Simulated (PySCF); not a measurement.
C₄H₁₁N: calculation and literature

Structure with atom numbers: `[CH3:1][C:2]([CH3:3])([CH3:4])[NH2:5]` (H(Xn): hydrogen on atom n).

What is known from experiment: δ 13C C2 47.2; C1/C3/C4 32.9; δ 1H H(C1)/H(C3)/H(C4) 1.15 ppm (measured; solution, not stated per compound (mostly CDCl3 or CCl4); Pretsch, Buehlmann, Badertscher, Structure Determination of Organic Compounds, 4th ed. (2009)).

[PySCF 2.14.0 with density-fitted response routines: NMR shieldings at PBE0/pcSseg-1/GIAO; geometry: PBE0-D3(BJ)/def2-SVP; equivalent nuclei averaged; no relativistic terms; one conformer; isolated molecule]

(1) What does the calculation give, and how does it compare?

(2) How far are the unscaled 13C shifts from the references?

Results:

(1) 
Reference values: measured (solution, not stated per compound (mostly CDCl3 or CCl4); Pretsch, Buehlmann, Badertscher, Structure Determination of Organic Compounds, 4th ed. (2009)).
```json
{"atoms": "C2", "quantity": "δ 13C", "reference": "47.2", "computed": "46.3", "computed, scaled": "44.1"}
{"atoms": "C1/C3/C4", "quantity": "δ 13C", "reference": "32.9", "computed": "34.1", "computed, scaled": "32.3"}
{"atoms": "H(C1)/H(C3)/H(C4)", "quantity": "δ 1H", "reference": "1.15", "computed": "1.07", "computed, scaled": "1.22"}
```

Computed shifts are σ(ref) − σ with the named reference compound (TMS for H and C) calculated as an isolated molecule at the same level. The measured values may be among those fitted. Expected solution values come from regression of measured δ (H and C: mostly CDCl3, vs TMS) on computed σ: 13C (scatter 1.9 ppm rms, 2.3 ppm with the 23 outliers that the fit left out); 1H (scatter 0.21 ppm rms, 0.22 ppm with the 3 outliers that the fit left out). Occasional misses reach two or three times the rms, and more in compound classes unlike the fitted ones. H not on carbon is unscaled (vs computed TMS).

(2) Mean signed difference +0.15 ppm, mean absolute 1.05 ppm over 2 comparisons; the largest is +1.2 ppm at C1/C3/C4 (methyl carbon).

The PBE0/pcSseg-1 NMR shielding run behind this (16 atoms in its input) took 12 s on one thread (processor not recorded).
